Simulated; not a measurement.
System: bcc Ca (high-temperature phase). Method: PBE (PAW).

Settings: plane-wave cutoff 500 eV, scalar-relativistic PAW data made under PBE.

Computed at the level's own relaxed cell.

Estimate the equilibrium volume per atom and equilibrium lattice constant a that the calculation returns.


* **equilibrium volume per atom**: 42.15 Å³/atom
* **equilibrium lattice constant a**: 4.385 Å

Note: symmetry holds this phase in the static calculation, where it need not be a minimum.

The computed numbers hold no vibrational or temperature effects.
